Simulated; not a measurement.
Pair of molecules: CH2O (SMILES C=O) (first 4 atoms) with CH2O (SMILES C=O); geometry from B3LYP-D3(BJ)/def2-TZVP, rigid monomers moved along the line of their centres of mass till C1···O6 is 3.08 Å.
(charge 0, multiplicity 1):
```xyz
8

C      0.4344    -0.1544    -0.1398
O     -0.1445     0.8975    -0.2220
H     -0.1003    -1.1209    -0.1396
H      1.5356    -0.2159    -0.0809
C     -0.0655     0.5443     3.2618
O      0.5011    -0.4623     2.9275
H     -0.2295     0.7837     4.3281
H     -0.4437     1.2682     2.5183
```

Interaction energies are E(AB) − E(A) − E(B) at the monomers' geometry in the complex; basis-set methods are counterpoise corrected.

Frozen-core correlation.

Programs: an electronic-structure code (Gaussian orbitals). Values without a source in brackets are computed.

Problem. What is the computed interaction energy (CCSD/aug-cc-pVDZ)?

Solution. -138 meV

Problem. Give the interaction energy at the level wB97M-V/def2-TZVPPD.

Solution. -162 meV

Problem. What is the computed interaction energy (CCSD(T)/aug-cc-pVDZ)?

Solution. -145 meV

The program is a code for electronic structure.
